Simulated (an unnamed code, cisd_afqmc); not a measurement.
Species: CHN, charge 0, singlet. CHN (formonitrile, SMILES C#N).
B3LYP-D3(BJ)/def2-TZVP minimum from the unnamed code:
```
C
N 1 1.1462
H 1 1.0667 2 180.00
```

Atomisation energy term by term, kcal/mol (programs: unnamed code, cisd_afqmc). UHF or UKS for unpaired electrons; spin-orbit terms are left out. Correlated methods leave the cores frozen. Rows without X2C or -DK are non-relativistic. AFQMC is phaseless with a CISD trial state; ± is one standard error, without the phaseless bias. Outlying blocks are dropped, and bars are widened where a walk drifts. Over all cases where full CI ran beside it in this data, AFQMC minus full CI had a median of +0.1 mEh and passed +0.4 mEh in a tenth of the cases. CBS(X,Y): correlation extrapolated as X^-3, Hartree-Fock from the larger set (Q,5: extrapolated as (X+1)exp(-9√X)). A bracket is a step between two methods taken in the basis named. '+ core + X2C': CCSD(T) terms for core correlation (cc-pwCVTZ) and scalar relativity (cc-pVTZ-DK). For partners of very few electrons the exact lower level stands in for a higher one.

| term | basis | kcal/mol |
|---|---|---|
| Hartree-Fock | CBS(cc-pVQZ,cc-pV5Z) | 199.87 |
| CCSD correlation | CBS(cc-pVQZ,cc-pV5Z) | 102.39 |
| (T) | CBS(cc-pVQZ,cc-pV5Z) | 9.09 |
| CCSDT(Q) - CCSD(T) | cc-pVQZ | 0.30 |
| CCSDTQ - CCSDT(Q) | cc-pVDZ | -0.13 |
| core correlation | cc-pwCVTZ | 1.67 |
| scalar relativity | X2C, cc-pVTZ-DK | -0.22 |
| minus zero-point energy | B3LYP-D3(BJ)/def2-TZVP, harmonic | -10.27 |
| sum: D0 |  | 302.7 |

The step beyond CCSD(T) by other levels: CCSDTQ in cc-pVDZ 0.56; AFQMC/CISD in cc-pVDZ 0.51 ± 0.22; CCSDT(Q) in cc-pVDZ 0.69; AFQMC/CISD in cc-pVTZ 0.25 ± 0.15; CCSDT(Q) in cc-pVTZ 0.34; AFQMC/CISD in cc-pVQZ 0.20 ± 0.26 kcal/mol.
